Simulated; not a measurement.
Program: an electronic-structure code.

The input (input.yaml):

```yaml
crystal:
  periodic: [false, false, false]
  atoms:
    - { symbol: B, position_ang: [1.254717, -1.040766, -0.984286] }
    - { symbol: Cl, position_ang: [2.054117, 0.06827, -2.064465] }
    - { symbol: H, position_ang: [0.273611, -1.585313, -1.367006] }
    - { symbol: H, position_ang: [1.725567, -1.212692, 0.090106] }
    - { symbol: H, position_ang: [-2.61054, 2.230337, 2.031283] }
    - { symbol: H, position_ang: [-2.697572, 1.540265, 2.29437] }
basis:
  gaussian: { orbitals: def2-TZVP }
hamiltonian:
  xc: b3lyp
neb:
  order_check: false
  images: 5
  f_tol: 0.05
  max_iterations: 8
  final_atoms:
    - { symbol: B, position_ang: [1.254717, -1.040766, -0.984286] }
    - { symbol: Cl, position_ang: [2.054117, 0.06827, -2.064465] }
    - { symbol: H, position_ang: [0.273611, -1.585313, -1.367006] }
    - { symbol: H, position_ang: [1.725567, -1.212692, 0.090106] }
    - { symbol: H, position_ang: [-2.61054, 2.230337, 2.031283] }
    - { symbol: H, position_ang: [-2.697572, 1.540265, 2.29437] }
  initial_path: idpp
```

Launched with:

```bash
$ dft run input.yaml --threads 2 --pin off --max-ram 3072MiB --backend cpu --events-out ev --progress --plain --runs-dir out
```

Does this input run?

The program refused the input.

```
Error: invalid value for `neb.final_atoms`: is identical to crystal.atoms — the two endpoints must differ for a path to exist
```

The B3LYP/def2-TZVP path search behind this (6 atoms in its input) lasted 0.03 s of wall time on 2 threads of Intel Xeon Platinum 8375C (Ice Lake). The host was shared with other jobs. The program was a development build.
